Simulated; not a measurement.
The input, for the program:

```yaml
crystal:
  periodic: [false, false, false]
  atoms:
    - {symbol: Be, position_ang: [0.000000, 0.000000, -0.133570]}
    - {symbol: Be, position_ang: [0.000000, 0.000000, -2.281859]}
    - {symbol: H, position_ang: [0.000000, 0.000000, 2.415430]}
basis:
  gaussian: {orbitals: cc-pVDZ}
magnetization: {spin_polarized: true, initial_magnetization: 1}
correlation: {method: ccsdt_q_b, electrons: outside_noble_gas}
accuracy: high
```

```sh
$ dft run in.yaml --threads 1 --pin off --events-out ev --progress --plain --max-ram 2393MiB
```

The program prints:

```
629 factors; integrals over basis functions are off by at most 2.7e-9 eV
mean field evaluation 1: about -804.5081 eV, gradient 8.1e0 eV
mean field evaluation 2: about -804.5223 eV, gradient 8.1e0 eV
mean field evaluation 4: about -806.6408 eV, gradient 2.9e0 eV
mean field evaluation 8: about -807.3479 eV, gradient 2.0e-1 eV
mean field evaluation 16: about -807.3506 eV, gradient 1.5e-8 eV
mean field evaluation 32: about -807.1538 eV, gradient 2.3e-1 eV
mean field evaluation 64: about -807.1227 eV, gradient 1.4e0 eV
mean field evaluation 96: about -805.4032 eV, gradient 8.2e-2 eV
mean field evaluation 128: about -803.4692 eV, gradient 2.2e0 eV
mean field evaluation 160: about -805.7831 eV, gradient 2.8e-3 eV
...
mean field -807.35063352 eV, -29.6695885400 hartree, gradient 1.4e-8 eV, S^2 1.330052; 17 other end points of the search recorded, 0 dependent functions left out
determinant -807.35063352 eV, -29.6695885400 hartree, with singles and doubles -809.36785783 eV, -29.7437201658 hartree
determinant -807.15658076 eV, -29.6624572325 hartree, with singles and doubles -809.26376867 eV, -29.7398949598 hartree
determinant -806.33045097 eV, -29.6320975227 hartree, with singles and doubles -808.18576172 eV, -29.7002789354 hartree
determinant -806.32686187 eV, -29.6319656257 hartree, with singles and doubles -808.15887561 eV, -29.6992908888 hartree
determinant -805.88508881 eV, -29.6157307652 hartree, with singles and doubles -807.97126881 eV, -29.6923964663 hartree
determinant -805.78303060 eV, -29.6119801951 hartree, with singles and doubles -808.07744540 eV, -29.6962983839 hartree
determinant -805.42477390 eV, -29.5988145041 hartree, with singles and doubles -808.22728834 eV, -29.7018050105 hartree
determinant -805.40452916 eV, -29.5980705237 hartree, with singles and doubles -807.17572257 eV, -29.6631606809 hartree
determinant -807.35063352 eV, -29.6695885400 hartree, with singles and doubles -809.42726680 eV, -29.7459034055 hartree
determinant -807.15658076 eV, -29.6624572325 hartree, with singles and doubles -809.35030365 eV, -29.7430750618 hartree
determinant -806.85763090 eV, -29.6514710279 hartree, with singles and doubles -809.38338362 eV, -29.7442907283 hartree
determinant -806.85763090 eV, -29.6514710279 hartree, with singles and doubles -809.39420983 eV, -29.7446885841 hartree
determinant -805.84294663 eV, -29.6141820686 hartree, with singles and doubles -809.07111459 eV, -29.7328150531 hartree
2 core orbitals not correlated: weight in the atoms' cores, before any rotation towards them, 1.000 or more for the frozen orbitals, at most 0.000 for the correlated occupied ones
reference -807.35063352 eV, -29.6695885400 hartree; 3, 2 occupied and 28, 29 virtual orbitals, 629 factors
second order -1.12577913 eV of doubles, -0.00000000 eV of singles
...
cycle  35  -2.18721189 eV  change   -6.2e-9 eV  update   9.1e-9
cycle  36  -2.18721189 eV  change   8.8e-10 eV  update   5.3e-9
cycle  37  -2.18721189 eV  change    3.7e-9 eV  update   3.4e-9
cycle  38  -2.18721188 eV  change    4.0e-9 eV  update   2.1e-9
cycle  39  -2.18721188 eV  change    2.7e-9 eV  update   1.2e-9
cycle  40  -2.18721188 eV  change    2.6e-9 eV  update  8.3e-10
cycle  41  -2.18721187 eV  change    2.0e-9 eV  update  5.6e-10
cycle  42  -2.18721187 eV  change    1.3e-9 eV  update  3.4e-10
cycle  43  -2.18721187 eV  change   5.8e-10 eV  update  1.8e-10
cycle  44  -2.18721187 eV  change   1.6e-10 eV  update  9.2e-11
perturbative correction -0.00429535 eV, -0.0001578511 hartree
Total energy: -809.54214074 eV, -29.7501249448 hartree
```

The T1 diagnostic is 0.108.

Ran on 1 thread of Arm Neoverse V1, shared host: 9 s wall, 0.14 GiB peak host memory.
